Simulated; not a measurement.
# TO phonon frequency at X of rock-salt TiC at several levels of theory

No measured value is used here.

```
level (code)     value (cm⁻¹)  cell (Å³/atom)
---------------  ------------  --------------
LDA              ___            9.67
PBE              516           10.17
PBEsol           538            9.89
r²SCAN           520           10.13
```

Task: Complete the blanks.

Result: 
- LDA, value (cm⁻¹): 549

Each level is taken at its own relaxed cell. Cutoffs differ between the levels. The program's density-functional and Hartree–Fock values are scalar-relativistic unless marked +SOC, with PAW data made under PBE.
